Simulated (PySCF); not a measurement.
Isomers of C5H10S. Method used: TDDFT CAM-B3LYP/def2-SVPD, vertical, gas phase, core orbitals frozen in the response (PySCF 2.14.0, density-fitted response routines). Geometries: GFN2-xTB; one conformer of each isolated species. Triplets are in the Tamm–Dancoff approximation.

Question: Rank by computed lowest singlet excitation energy, lowest first.
A. `C[C@@H]1CCCS1`
B. `CC[C@@H]1CCS1`
C. `SC1CCCC1`
D. `CCC[C@@H]1CS1`

Answer: B (4.54 eV), D (4.91 eV), A (5.15 eV), C (5.59 eV).

```
       SMILES  S1 (eV)  LUMO (eV)  gap (eV)  HOMO (eV)  f (S1)    S1 mainly
CC[C@@H]1CCS1     4.54       0.89      8.46      -7.57   0.000    H→L (84%)
CCC[C@@H]1CS1     4.91       1.07      8.91      -7.84   0.000    H→L (81%)
C[C@@H]1CCCS1     5.15       1.31      8.79      -7.48   0.000  H→L+1 (63%)
     SC1CCCC1     5.59       1.06      9.11      -8.05   0.006    H→L (39%)
```

H and L stand for HOMO and LUMO.

- `CC[C@@H]1CCS1`: Löwdin shares by element: HOMO sulfur 70%, carbon 18% or more; LUMO sulfur 56%, carbon 17% or more (atoms not listed hold the other 27%).
- `CCC[C@@H]1CS1`: Löwdin shares by element: HOMO sulfur 75%, carbon 17% or more; LUMO sulfur 54%, carbon 23% or more, hydrogen 6% or more (atoms not listed hold the other 17%).
- `C[C@@H]1CCCS1`: Löwdin shares by element: HOMO sulfur 69%, carbon 19% or more; LUMO carbon 30% or more, sulfur 21% (atoms not listed hold the other 49%).
- `SC1CCCC1`: Löwdin shares by element: HOMO sulfur 74%, carbon 12% or more, hydrogen 6% or more; LUMO sulfur 27%, carbon 17% or more, hydrogen 8% or more (atoms not listed hold the other 48%).

Timing: 4 timed runs behind this (TDDFT CAM-B3LYP/def2-SVPD; inputs of 16 atoms) took 29 to 86 s of wall time each, on one thread (processor not recorded).
